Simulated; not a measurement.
Consider the formal loss of a carbene: `C=C=C(C)N` → `C=C=CN` + `[CH2]` (triplet).

Isolated molecules relaxed with PBE0-D4/def2-TZVP; ΔE leaves out vibrations. CCSD(T)/CBS is the MP2 limit (def2-TZVPP, def2-QZVPP) plus CCSD(T) − MP2 in def2-TZVPP, frozen cores. This one scheme is used for every species. DFT in def2-TZVPP. Triplets are unrestricted, without spin–orbit coupling. Each species was taken in one conformer, which may not be the lowest.

| level | ΔE (kcal/mol) |
| --- | --- |
| BLYP-D4 | 105.7 |
| CAM-B3LYP-D4 | 107.2 |
| B2PLYP | 105.5 |
| CCSD/def2-SVP | 102.3 |

(1) What does CCSD(T)/CBS give? (An estimate is asked.)

Largest T1 diagnostic among the species: 0.012.

Results:

(1) Computed: +108.1 kcal/mol. The listed levels differ from it by -2.4, -0.9, -2.6, -5.8 kcal/mol.

The D4 term adds +2.6 kcal/mol with B3LYP and +1.4 kcal/mol with PBE0; it sums over pairs of atoms, weighted by their polarisabilities, and B3LYP, whose exchange is more repulsive, gets the larger term. At CCSD(T), def2-SVP lies −3.7 kcal/mol from the extrapolated value and def2-TZVPP −2.7 kcal/mol. Leaving LDA and LC-ωPBE aside and taking each functional with its dispersion term where it has one, the values, not all of them listed here, spread over 8.6 kcal/mol, from r2SCAN0-D4 to ωB97X-V. LDA lies +18.3 kcal/mol from PBE without D4.

CCSD(T)/CBS has its own doubt, a few kJ/mol and more with outer-core shells, so smaller differences from it don't rank the levels.

B3LYP here is the variant with VWN-RPA as its local correlation; programs differ in this.

Wall times of runs on species here (3 to 12 atoms): BLYP-D4/def2-TZVPP single point (3 runs), 0.45 to 1.9 s each on 2 to 4 threads; PBE0-D4/def2-TZVPP single point (3 runs), 0.5 to 4.5 s each on 2 to 4 threads; CCSD(T)/def2-QZVPP single point, 5.5 s on 2 threads; PBE0-D4/def2-TZVP vibrational analysis (3 runs), 1.9 to 98 s each on 2 to 4 threads. They ran on various AMD EPYC, Arm Neoverse and Intel Xeon processors. The hosts were shared, and the program was a development build.
